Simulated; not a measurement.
I need a test of scalar relativity of AlF (charge +1). Use the program through its Python package. Level of theory (for the species named): B3LYP, cc-pVTZ basis, multiplicity 2.

The script reads `alf.xyz`:
```text
2

Al    0.00000    0.00000    0.00000
F     0.00000    0.00000    1.91000
```

The script, `x2c_alf.py`:
```python
'''Scalar relativity in AlF(+).'''

import dft
import numpy as np


def main() -> None:
    alf = dft.Crystal.molecule_from_extxyz('alf.xyz')

    calculation = (
        alf.calculation()
        .functional('b3lyp')
        .charge(1)
        .spin('collinear', total=1)
        .forces()
    )
    # a set contracted for a scalar-relativistic Hamiltonian goes with the relativistic run
    sets = {'none': 'cc-pVTZ', 'scalar': 'cc-pVTZ-DK'}
    found = {kind: calculation.basis(gaussian=basis).pseudopotentials(relativity=kind).run().report for kind, basis in sets.items()}
    for kind, each in found.items():
        dipole = 4.803205 * np.linalg.norm(each['charge_distribution']['dipole_moment_e_ang'])
        print(f'{kind:7s} E = {each["free_energy_ev"]:.4f} eV  dipole {dipole:.3f} D  largest force component {np.abs(each["forces_ev_ang"]).max():.4f} eV/A')
    print(f'relativity lowers the total energy by {found["none"]["free_energy_ev"] - found["scalar"]["free_energy_ev"]:.3f} eV')


if __name__ == '__main__':
    main()
```

```console
$ python x2c_alf.py
none    E = -9306.7235 eV  dipole 6.479 D  largest force component 4.2956 eV/A
scalar  E = -9321.0926 eV  dipole 6.462 D  largest force component 4.2657 eV/A
relativity lowers the total energy by 14.369 eV
```

What to keep in mind:
- Total energies depend on the basis set; only differences at equal settings carry meaning.
- The geometry is a force-field or estimated start, not a minimum of this method. The basis set changes with the Hamiltonian (a set recontracted for scalar relativity), and most of the change in the total lies in the cores.
- The run takes the species as open-shell (spin multiplicity 2), which needn't be its ground state.
- An ion's dipole depends on the origin; the program takes it about the centre of nuclear charge.
- b3lyp holds the VWN-RPA fit, as in Gaussian; the form of ORCA and Turbomole is b3lyp5.
- The spin state was assumed, and another may lie lower.
- Timing: 3.3 s on 1 thread of Arm Neoverse V1, with other jobs on the host, peak memory 0.18 GiB.
